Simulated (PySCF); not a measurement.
Identify the unknown among the candidates.

All candidates are C4H5F.

| technique | computed result |
| --- | --- |
| Dipole | 1.97 D [PBE0/def2-SVPD] |
| Polarisability | 52.7 au [PBE0/def2-SVPD] |
| 13C NMR | chemical shifts (computed TMS as zero) by class: 221.0 (1 C), 93.8 (1 C), 85.8 (1 C), 79.7 (1 C) ppm [GIAO PBE0/pcSseg-1] |
| UV, first state | lowest singlet excitation: 5.96 eV (208 nm, f = 0.000) [TDDFT PBE0/def2-SVPD] |
| Rotational structure | rotational constants A, B, C: 22.123, 2.251, 2.235 GHz [GFN2-xTB] |
| UV, strongest line | among the 6 lowest singlet transitions: S6 at 7.89 eV (157 nm, f = 0.810) [TDDFT PBE0/def2-SVPD] |

Electronic properties: PySCF, gas phase, density fitting. Levels stand in brackets. One conformer (not necessarily the lowest) at the GFN2-xTB geometry, without solvent, vibrations or thermal averaging. NMR classes are plain means over equivalent atoms (diastereotopic ones count apart unless rotation or inversion swaps them), as if these changed places fast.

Task: Which candidate is it?
A. `C[C@@H]1C=C1F`
B. `FCC1=CC1`
C. `F[C@H]1C=CC1`
D. `FC=C1CC1`
E. `C=C=CCF`

Result: E. It is `C=C=CCF`. Numbering: `[CH2:1]=[C:2]=[CH:3][CH2:4][F:5]`. Its formula, C4H5F, gives 2 degrees of unsaturation: 0 rings and 2 π bonds in the structure found. 4 carbons fall into 4 classes; from least to most shielded: central carbon of cumulated double bonds [C2] (221.0 ppm), outer carbon of cumulated double bonds [C3] (93.8 ppm), sp3 C–F carbon [C4] (85.8 ppm), outer carbon of cumulated double bonds [C1] (79.7 ppm). The optimised geometry has point group C1 and is an asymmetric top.

The others, at the same levels:
- `C[C@@H]1C=C1F` fails: its computed 13C shifts are 167.5 (1 C), 83.5 (1 C), 32.2 (1 C), 25.6 (1 C) ppm, rotational constant A is 10.636 GHz (against 22.123 GHz) and smallest rotational constant is 3.078 GHz (against 2.235 GHz).
- `FC=C1CC1` fails: its computed 13C shifts are 151.1 (1 C), 105.3 (1 C), 6.1 (1 C), 5.1 (1 C) ppm, rotational constant A is 15.983 GHz (against 22.123 GHz) and smallest rotational constant is 2.744 GHz (against 2.235 GHz).
- `FCC1=CC1` fails: its computed 13C shifts are 125.3 (1 C), 109.8 (1 C), 85.9 (1 C), 9.5 (1 C) ppm, rotational constant A is 16.060 GHz (against 22.123 GHz) and smallest rotational constant is 2.723 GHz (against 2.235 GHz).
- `F[C@H]1C=CC1` fails: its computed 13C shifts are 149.6 (1 C), 147.4 (1 C), 90.5 (1 C), 42.5 (1 C) ppm, rotational constant A is 11.149 GHz (against 22.123 GHz) and smallest rotational constant is 3.838 GHz (against 2.235 GHz).

Each candidate is one conformer, not necessarily the lowest. Dipoles, sizes and rotational constants follow the conformer. The torsions of the flexible species, by atom-mapped SMILES:
- `[CH2:1]=[C:2]=[CH:3][CH2:4][F:5]`: C2–C3–C4–F5 -125°
- `[F:1][CH2:2][C:3]1=[CH:4][CH2:5]1`: F1–C2–C3–C4 0°

Time and hardware: 10 timed runs behind this (inputs of 10 atoms) took 6.4 to 28 s of wall time each (median 16 s), on one thread of Arm Neoverse N1 or Arm Neoverse V1 (where recorded). Among them: TDDFT PBE0/def2-SVPD, 9.2 s; PBE0/pcSseg-1 NMR shielding (5 runs), 6.4 to 16 s each. Each time covers all that its run computed. Some hosts were shared with other jobs.
